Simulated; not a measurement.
Consider the isomerisation: `O=COCS` → `O=S1(=O)CC1`.

Gas-phase electronic energies from the program, PBE0-D4/def2-TZVP geometries. CBS: MP2 limit from def2 TZ/QZ plus the TZ coupled-cluster correction, frozen cores. This one scheme is used for every species. One conformer a species, not always the lowest.

`O=COCS`:

```xyz
9

O    -0.008   -0.388    2.139
C     0.345   -1.060    1.215
O     0.244   -0.727   -0.073
C    -0.340    0.556   -0.322
S    -0.673    0.764   -2.062
H     0.804   -2.056    1.295
H    -1.296    0.633    0.198
H     0.322    1.334    0.055
H     0.601    0.943   -2.445
```

`O=S1(=O)CC1`:

Cartesian coordinates in Å:
```
O 0.017 2.101 0.258
S 0.564 0.830 -0.119
O 1.886 0.701 -0.659
C -0.584 -0.342 -0.667
C -0.005 -0.526 0.792
H -1.619 -0.030 -0.737
H -0.249 -1.057 -1.410
H 0.681 -1.352 0.935
H -0.689 -0.326 1.608
```

```tsv
species	MP2/def2-QZVPP energy (Eh)
`O=COCS`	-626.48673
`O=S1(=O)CC1`	-626.43281
```

(1) Work out ΔE.

(2) What do rigid-rotor, harmonic-oscillator terms from PBE0-D4/def2-TZVP frequencies (298.15 K, 1 bar) make of the CCSD(T)/CBS value? (An estimate is asked.)

Largest T1 diagnostic among the species: 0.016.

Results:

(1) ΔE = (-626.43281) − (-626.48673) = 0.05392 Eh = +141.6 kJ/mol. CCSD(T)/CBS gives +165.4 kJ/mol.

(2) Computed: ΔZPE = +5.4 kJ/mol, ΔH = +167.9 kJ/mol, ΔS = -38 J/(mol·K), ΔG = +179.4 kJ/mol. Modes under 50 cm⁻¹ make the entropy rough.

Leaving LDA and LC-ωPBE aside and taking each functional with its dispersion term where it has one, the values, not all of them listed here, spread over 47.5 kJ/mol, from r2SCAN-D4 to BHLYP-D4. LDA lies −17.8 kJ/mol from PBE without D4. The D4 term adds −4.8 kJ/mol with B3LYP and −2.2 kJ/mol with PBE0; it sums over pairs of atoms, weighted by their polarisabilities, and B3LYP, whose exchange is more repulsive, gets the larger term. At CCSD(T), def2-SVP lies +202.6 kJ/mol from the extrapolated value and def2-TZVPP +21.3 kJ/mol.

B3LYP here is the variant with VWN-RPA as its local correlation; programs differ in this.

Wall times of runs on species here (9 atoms): LC-wPBE/def2-TZVPP single point (2 runs), 2.4 to 3.5 s each on 2 threads; CCSD(T)/def2-SVP single point (2 runs), 4.7 to 6 s each on 2 threads; MP2/def2-QZVPP single point, 31 s on 2 threads; PBE0-D4/def2-TZVP vibrational analysis (2 runs), 52 s to 3 min each on 2 threads, plus one NVIDIA H100 GPU for one of the runs. They ran on AMD EPYC 7R13 or Arm Neoverse V1. The hosts and some GPUs were shared with other jobs. The program was a development build.
